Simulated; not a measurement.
We consider PdS (P4₂/m, No. 84), described by r²SCAN+rVV10 (plane waves, PAW).

Numerical settings: plane-wave cutoff 560 eV, 10×10×8 k mesh (along the axes of the cell as run), Fermi–Dirac smearing 0.05 eV, scalar-relativistic PAW data made under PBE.

The cell is scaled about its equilibrium volume:

Shape and atoms are relaxed at each volume.

| V (Å³/atom) | P (GPa) | direct gap at Γ (eV) | smallest gap on the k mesh (eV) | c (Å) |
|---|---|---|---|---|
| 16.491 | 5.91 | 0.350 | 0.198 | 6.536 |
| 16.834 | 2.77 | 0.327 | 0.183 | 6.576 |
| 17.178 | 0.00 | 0.304 | 0.169 | 6.615 |
| 17.522 | -2.45 | 0.283 | 0.155 | 6.653 |
| 17.865 | -4.62 | 0.259 | 0.143 | 6.692 |

The fundamental gap (0.17 eV at the equilibrium volume, on the SCF mesh) lies elsewhere than Γ–Γ.

Note: the bulk modulus comes from volumes at which shape and atoms were relaxed.

Spin–orbit coupling is not included.

The program is an electronic-structure code.
